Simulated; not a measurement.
Debugging the interaction energy of a dimer with the counterpoise correction of CO (the Python package of the program (0.2.0)).

`dimer_co.py`:
```python
import dft as az

FIRST = [
    ('C', (0.0, 0.0, -0.655)),
    ('O', (0.0, 0.0, 0.655)),
]
SECOND = [
    ('C', (0.4431, 3.2553, 0.2684)),
    ('O', (1.086, 3.9677, 1.1601)),
]

def energy(atoms, ghosts=()):
    molecule = az.Crystal.molecule()
    for symbol, xyz in atoms:
        molecule = molecule.atom(symbol, xyz)
    calc = (
        molecule.calculation()
        .basis(gaussian='def2-SVPD')
        .functional('r2scan')
    )
    deck = calc.input()
    if ghosts:
        deck = deck.set(az.key.basis.gaussian.ghost_atoms, [{'symbol': s, 'position_ang': list(xyz)} for s, xyz in ghosts])
    return az.Session.from_dict(deck).execute().report['free_energy_ev']

both = energy(FIRST + SECOND)
alone = energy(FIRST) + energy(SECOND)
ghosted = energy(FIRST, SECOND) + energy(SECOND, FIRST)
print(f'dimer {both:.6f} eV')
print(f'interaction, uncorrected   {96.485332 * (both - alone):8.3f} kJ/mol')
print(f'interaction, counterpoise  {96.485332 * (both - ghosted):8.3f} kJ/mol')
print(f'basis-set superposition    {96.485332 * (alone - ghosted):8.3f} kJ/mol')
```

Output of `python dimer_co.py`:
```text
Traceback (most recent call last):
  File "dimer_co.py", line 26, in <module>
    both = energy(FIRST + SECOND)
  File "dimer_co.py", line 24, in energy
    return az.Session.from_dict(deck).execute().report['free_energy_ev']
           ^^^^^^^^^^^^^^^^^^^^^^^^^^^^^^^^^^
AttributeError: 'dft.Session' object has no attribute 'execute'
```

Find the fault and give the corrected script.

The fault: a session has to be planned before it's executed. The change:

`dimer_co.py`
```python
import dft as az

FIRST = [
    ('C', (0.0, 0.0, -0.655)),
    ('O', (0.0, 0.0, 0.655)),
]
SECOND = [
    ('C', (0.4431, 3.2553, 0.2684)),
    ('O', (1.086, 3.9677, 1.1601)),
]

def energy(atoms, ghosts=()):
    molecule = az.Crystal.molecule()
    for symbol, xyz in atoms:
        molecule = molecule.atom(symbol, xyz)
    calc = (
        molecule.calculation()
        .basis(gaussian='def2-SVPD')
        .functional('r2scan')
    )
    deck = calc.input()
    if ghosts:
        deck = deck.set(az.key.basis.gaussian.ghost_atoms, [{'symbol': s, 'position_ang': list(xyz)} for s, xyz in ghosts])
    return az.Session.from_dict(deck).plan().execute().report['free_energy_ev']

both = energy(FIRST + SECOND)
alone = energy(FIRST) + energy(SECOND)
ghosted = energy(FIRST, SECOND) + energy(SECOND, FIRST)
print(f'dimer {both:.6f} eV')
print(f'interaction, uncorrected   {96.485332 * (both - alone):8.3f} kJ/mol')
print(f'interaction, counterpoise  {96.485332 * (both - ghosted):8.3f} kJ/mol')
print(f'basis-set superposition    {96.485332 * (alone - ghosted):8.3f} kJ/mol')
```

With that change:

```console
$ python dimer_co.py
dimer -6156.220994 eV
interaction, uncorrected     -0.468 kJ/mol
interaction, counterpoise     0.181 kJ/mol
basis-set superposition       0.649 kJ/mol
```

Total energies depend on the basis set; only differences at equal settings carry meaning. The dimer is a generated trial pose of unrelaxed monomers, not a minimum, so the figure is no binding energy, and the basis set is small. This level lacks the dispersion part of the attraction (electrostatics and induction are there), which can decide the sign where the interaction is weak. The spin state was assumed, and another may lie lower. Hardware and time: 7.5 s on 1 thread of Arm Neoverse V2, on a shared host, peak memory 0.17 GiB.
